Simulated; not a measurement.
# SiH2SO (SMILES O[Si]S) at 6 levels

We compute a comparison of 6 runs (BLYP/STO-3G, HSE06/STO-3G, UPBE0/STO-3G, UMP2/STO-3G, CCSDTQ/STO-3G, CCSD(T)/STO-3G) of SiH2SO. 

The results are computed with an electronic-structure code.

75 further runs of the same task are left out: 3 that didn't finish, 72 set aside as unsound or not needed.

## Step 1: Starting point

SiH2SO: 5 atoms, total charge 0, spin state singlet. As SMILES, `O[Si]S`. The S3–Si2 distance was set to 4.352 Å, away from the relaxed value. At this shape a bond of the SMILES string is far longer than usual.

Bond lengths: O1–Si2 1.646 Å, O1–H4 0.960 Å, S3–H5 1.346 Å. Angles: Si2–O1–H4 123.1°.

## Step 2: A single-point energy at BLYP/STO-3G (run 1)

Contents of job.yaml:

```yaml
crystal:
  periodic: [false, false, false]
  atoms:
    - {symbol: O, position_ang: [-3.319228, -0.826202, -0.765606]}
    - {symbol: Si, position_ang: [-3.081328, 0.783998, -0.519306]}
    - {symbol: S, position_ang: [1.167700, 1.118600, 0.360300]}
    - {symbol: H, position_ang: [-2.613928, -1.475402, -0.707006]}
    - {symbol: H, position_ang: [1.523000, -0.176500, 0.270700]}
basis:
  gaussian: {orbitals: STO-3G}
hamiltonian: {xc: {name: BLYP}}
accuracy: high
```

Command:

```bash
$ dft run job.yaml --threads 1 --pin off --max-ram 2610MiB --events-out events.jsonl --progress --plain --runs-dir runs
```

The log of the run:

```text
Warning: RAYON_NUM_THREADS=1 ignored (pool sized by the plan → 1); use --threads N
Functional definition: BLYP
  name "BLYP"
  parameter beta = 0.0042
  parameter a = 0.04918
  parameter b = 0.132
  parameter c = 0.2533
  parameter d = 0.349
  exchange = b88_x(beta = beta)
  correlation = lyp_c(a = a, b = b, c = c, d = d)
410 factors; integrals over basis functions are off by at most 3.2e-8 eV
mean field evaluation 1: about -20538.3149 eV, gradient 2.3e1 eV
mean field evaluation 2: about -20441.2681 eV, gradient 5.6e1 eV
mean field evaluation 4: about -20449.7361 eV, gradient 4.9e1 eV
mean field evaluation 8: about -20544.8010 eV, gradient 1.3e-1 eV
mean field evaluation 16: about -20544.7795 eV, gradient 9.4e-9 eV
mean field evaluation 32: about -20544.7133 eV, gradient 3.9e-1 eV
mean field -20544.77947855 eV, -755.0067200852 hartree, gradient 9.4e-9 eV, S^2 0.000000; 3 other end points of the search recorded, 0 dependent functions left out
reference -20544.77952366 eV, -755.0067217428 hartree; 20, 20 occupied and 5, 5 virtual orbitals, 410 factors
Total energy: -20544.77952366 eV, -755.0067217428 hartree
```

It took 2.4 s on 1 thread of Arm Neoverse V2, shared host; peak memory 0.099 GiB.

## Step 3: A single-point energy at HSE06/STO-3G (run 2)

Contents of in.yaml:

```yaml
crystal:
  periodic: [false, false, false]
  atoms:
    - {symbol: O, position_ang: [-3.319228, -0.826202, -0.765606]}
    - {symbol: Si, position_ang: [-3.081328, 0.783998, -0.519306]}
    - {symbol: S, position_ang: [1.167700, 1.118600, 0.360300]}
    - {symbol: H, position_ang: [-2.613928, -1.475402, -0.707006]}
    - {symbol: H, position_ang: [1.523000, -0.176500, 0.270700]}
basis:
  gaussian:
    orbitals: STO-3G
hamiltonian:
  xc: hse06
accuracy: high
```

Command:

```bash
$ dft run in.yaml --threads 1 --pin off --max-ram 2610MiB --events-out events.jsonl --progress --plain --runs-dir runs
```

The log of the run:

```text
Warning: RAYON_NUM_THREADS=1 ignored (pool sized by the plan → 1); use --threads N
Functional definition: HSE06
  name "HSE06"
  parameter a = 0.25
  parameter omega = 0.11/bohr
  exchange = pbe_x - a*pbe_x_sr(omega) + a*exact_x_sr(omega)
  correlation = pbe_c
410 factors; integrals over basis functions are off by at most 3.2e-8 eV
74 factors; integrals over basis functions are off by at most 2.0e-9 eV
mean field evaluation 1: about -20531.8206 eV, gradient 2.3e1 eV
mean field evaluation 2: about -20436.9472 eV, gradient 5.2e1 eV
mean field evaluation 4: about -20533.8278 eV, gradient 9.6e0 eV
mean field evaluation 8: about -20535.9079 eV, gradient 1.1e1 eV
mean field evaluation 16: about -20537.5415 eV, gradient 4.0e-1 eV
mean field evaluation 32: about -20537.4978 eV, gradient 4.7e-1 eV
mean field -20537.54779830 eV, -754.7409607377 hartree, gradient 4.7e-8 eV, S^2 0.000000; 5 other end points of the search recorded, 0 dependent functions left out
reference -20537.54780053 eV, -754.7409608195 hartree; 20, 20 occupied and 5, 5 virtual orbitals, 410 factors
Total energy: -20537.54780053 eV, -754.7409608195 hartree
```

Wall time 1.9 s (1 thread of Arm Neoverse V2, shared host); peak memory 0.1 GiB.

Runs 3 to 5 aren't shown in full; the table further down has their settings and results.

## Step 4: The energy at CCSD(T)/STO-3G (run 6)

Contents of molecule.yaml:

```yaml
crystal:
  periodic: [false, false, false]
  atoms:
    - {symbol: O, position_ang: [-3.319228, -0.826202, -0.765606]}
    - {symbol: Si, position_ang: [-3.081328, 0.783998, -0.519306]}
    - {symbol: S, position_ang: [1.167700, 1.118600, 0.360300]}
    - {symbol: H, position_ang: [-2.613928, -1.475402, -0.707006]}
    - {symbol: H, position_ang: [1.523000, -0.176500, 0.270700]}
basis:
  gaussian: {orbitals: STO-3G}
accuracy: high
correlation: {method: ccsd_t, frozen_orbitals: {H: 0, O: 1, S: 5, Si: 5}}
scf: {omitted_lower_state_checks: [cluster_reference, increment]}
```

Command:

```bash
$ dft run molecule.yaml --threads 1 --pin off --max-ram 2610MiB --events-out events.jsonl --progress --plain --runs-dir runs
```

The log of the run:

```text
Warning: RAYON_NUM_THREADS=1 ignored (pool sized by the plan → 1); use --threads N
[... 13 lines left out ...]
11 core orbitals not correlated: weight in the atoms' cores, before any rotation towards them, 1.000 or more for the frozen orbitals, at most 0.000 for the correlated occupied ones
[... 64 lines left out ...]
WARN: these amplitudes may be one of several solutions (largest doubles amplitude 1.14, level shift 8.12 eV)
Total energy: -20511.27014894 eV, -753.7752749354 hartree
Checks for a lower state left out: cluster_reference, increment
```

Run time: 0.28 s. Hardware: 1 thread of Arm Neoverse V2, shared host.

## Step 5: The series

```
run           level  frozen core orbitals  energy (Eh)  wall time
  1     BLYP/STO-3G                     –  -755.006722      2.4 s
  2    HSE06/STO-3G                     –  -754.740961      1.9 s
  3    UPBE0/STO-3G                     –  -754.794256      5.1 s
  4     UMP2/STO-3G                    11  -753.732937     0.94 s
  5   CCSDTQ/STO-3G                    11  -753.760955       26 s
  6  CCSD(T)/STO-3G                    11  -753.775275     0.28 s
```

## Step 6: Results

```
                                           quantity          value
                                run 6: total energy  -753.77527 Eh
run 6: correlation energy (11 core orbitals frozen)     -259.1 mEh
                              run 6: (T) correction     -22.50 mEh
                               run 6: T1 diagnostic          0.118
```

Totals of different functionals can't be ranked against each other. In run 6 the T1 diagnostic is large, so a single reference may not serve. In runs 5, 6 the log says that unrestricted orbitals would lower the reference, so the values rest on an unstable closed-shell determinant (other closed-shell runs at this shape may share the fault). In runs 1, 2, 3, 4, 5, 6 the basis is minimal, so the values are rough. In runs 1, 2, 6 a closed-shell determinant meets a far-stretched bond, which it describes badly. Spin contamination of the reference: run 4 ⟨S²⟩ = 1.01, run 3 ⟨S²⟩ = 0.88. Where it is this large, the reference is a mixture of spin states, and values that rest on it are in doubt. All runs together took 36 s, the longest 26 s.
